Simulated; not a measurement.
Bonds to the group Y in Y-Bi(OH)2. All species are isolated molecules in the gas phase. Each species was relaxed from one start; no search for lower structures was made at this level. In the def2 sets, heavy atoms carry core potentials. Strings in code marks are SMILES.

Quantity: electronic energy of homolysis of the metal–ligand bond (relaxed doublet parts, no counterpoise, zero-point or spin–orbit term), in eV.

A: 2,2,2-trifluoroethyl: `[OH][Bi]([OH])[CH2]C(F)(F)F`
B: methyl: `[OH][Bi]([CH3])[OH]` (O–Bi–O–H torsion 65°, O–Bi–O–H torsion -65°)
C: vinyl: `C=[CH][Bi]([OH])[OH]`

Problem. Put the candidates in order of electronic energy of homolysis of the metal–ligand bond (relaxed doublet parts, no counterpoise, zero-point or spin–orbit term), lowest first, for CAM-B3LYP-D3(BJ)/def2-TZVP // PBE0-D3(BJ)/def2-SVP.

Solution. B (2.38 eV), A (2.44 eV), C (2.69 eV)
